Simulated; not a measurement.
PBE against CCSD(T) for acetylene. Each level is taken at its own relaxed geometries (where no basis is named, def2-TZVP; correlated levels with the program's default frozen cores; DFT functionals carry a dispersion term only where D3 is named).

The structure compared is the lowest at CCSD(T) among those that both levels reach and that pass the checks made (modes over 15 cm⁻¹, clear bonding, no singlet with degenerate open orbitals and, where defined, T1 under 0.022 for singlets or 0.03 for open shells and <S²> within 0.1 of the pure value). Its geometry at PBE:

```xyz
4

C     -0.5648     0.0730    -0.2006
C      0.5650    -0.0729     0.2002
H     -1.5670     0.2026    -0.5556
H      1.5669    -0.2027     0.5560
```
Charge 0, spin multiplicity 1.

```json
[
 {"quantity": "mean C–C bond of the singlet (Å)", "HF/STO-3G": "1.168", "PBE": "1.208", "r2SCANh": "1.196", "B3LYP (VWN5)": "1.197", "PBE0": "1.197", "MP2/6-31G*": "1.218", "MP2": "1.212", "CCSD(T)": "[?]"},
 {"quantity": "mean C–H bond of the singlet (Å)", "HF/STO-3G": "1.065", "PBE": "1.071", "r2SCANh": "1.062", "B3LYP (VWN5)": "1.063", "PBE0": "1.065", "MP2/6-31G*": "1.066", "MP2": "1.064", "CCSD(T)": "[?]"},
 {"quantity": "highest mode of the singlet (cm⁻¹)", "HF/STO-3G": "4023", "PBE": "3444", "r2SCANh": "3544", "B3LYP (VWN5)": "3513", "PBE0": "3528", "MP2/6-31G*": "3568", "MP2": "3527", "CCSD(T)": "[?]"},
 {"quantity": "harmonic zero-point energy of the singlet (kcal/mol)", "HF/STO-3G": "20.36", "PBE": "16.24", "r2SCANh": "16.99", "B3LYP (VWN5)": "16.82", "PBE0": "16.95", "MP2/6-31G*": "16.14", "MP2": "16.55", "CCSD(T)": "[?]"}
]
```

Question: Estimate the withheld CCSD(T) values from the levels shown.

Answer: 
- mean C–C bond of the singlet (Å), CCSD(T): 1.210
- mean C–H bond of the singlet (Å), CCSD(T): 1.066
- highest mode of the singlet (cm⁻¹), CCSD(T): 3496
- harmonic zero-point energy of the singlet (kcal/mol), CCSD(T): 16.46

PBE − CCSD(T): mean C–C bond of the singlet (Å) -0.002; mean C–H bond of the singlet (Å) +0.005; highest mode of the singlet (cm⁻¹) -52; harmonic zero-point energy of the singlet (kcal/mol) -0.21.

Singlets are restricted at MP2/6-31G*, MP2, CCSD(T). Singlets are unrestricted at HF/STO-3G, PBE, r2SCANh, B3LYP (VWN5), PBE0. CCSD(T) started from a stationary point reached with r2SCANh/def2-TZVP; MP2 started from a stationary point reached with r2SCANh/def2-TZVP. Only some starts were tried; other isomers or loose complexes may lie lower. Multiplicity 3 is left out (unconverged or unlike at the two levels, or too high above the lowest end found). Multiplicity 5 is left out (unconverged or unlike at the two levels, or too high above the lowest end found). Modes are matched by rank, not by symmetry. 

CCSD(T) is a level with limits of its own, so these are differences from it and not errors. Differences are taken before rounding.
Bonds are judged by distance (1.2 times the sum of covalent radii, 1.32 for bridging hydrogen, 1.5 where pieces are held stiffly; atoms across a flat four-ring of two O, N, S or halogen bridges, and doubly bridged s-block atoms, are not joined).
